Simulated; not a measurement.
Input file for the program: U-CCSD(T)/cc-pVTZ on C2H4 (SMILES C=C), a point of a bond scan (R = 1.192 Å).

Input:
```yaml
crystal:
  periodic: [false, false, false]
  atoms:
    - {symbol: C, position_ang: [-0.66203009, -0.00497945, -0.01848744]}
    - {symbol: C, position_ang: [0.52962407, 0.00398356, 0.01478995]}
    - {symbol: H, position_ang: [-1.23918624, 0.91176517, -0.00780313]}
    - {symbol: H, position_ang: [-1.22384631, -0.93029085, -0.06097800]}
    - {symbol: H, position_ang: [1.10678022, -0.91276106, 0.00410564]}
    - {symbol: H, position_ang: [1.09144029, 0.92929496, 0.05728051]}
basis:
  gaussian:
    orbitals: cc-pVTZ
correlation: {method: ccsd_t, electrons: outside_noble_gas}
scf: {omitted_lower_state_checks: [cluster_reference]}
magnetization: {spin_polarized: true, initial_magnetization: 0}
```

The head of its log:

```
WARN dft: RAYON_NUM_THREADS=1 ignored (pool sized by the plan → 1); use --threads N
Functional definition: HF
these checks for a lower state are left out or cut short: cluster_reference
integrals: 0.27 GiB planned
645 factors; integrals over basis functions are off by at most 1.1e-3 eV
mean field: 0.23 GiB planned
mean field evaluation 1: about -2121.6680 eV, gradient 2.0e1 eV
mean field evaluation 2: about -2121.6701 eV, gradient 2.0e1 eV
mean field evaluation 4: about -2123.5775 eV, gradient 1.5e0 eV
mean field evaluation 8: about -2123.5913 eV, gradient 8.9e-5 eV
mean field -2123.59132641 eV, -78.0405418236 hartree, gradient 9.6e-7 eV, S^2 0.000000; 0 other end points of the search recorded, 0 dependent functions left out
2 core orbitals not correlated
reference -2123.59132641 eV, -78.0405418236 hartree; 6, 6 occupied and 108, 108 virtual orbitals, 645 factors
```

Q: Give the final energy of this run.

A: -78.4089 hartree (reference determinant -78.0405, T1 diagnostic 0.009).
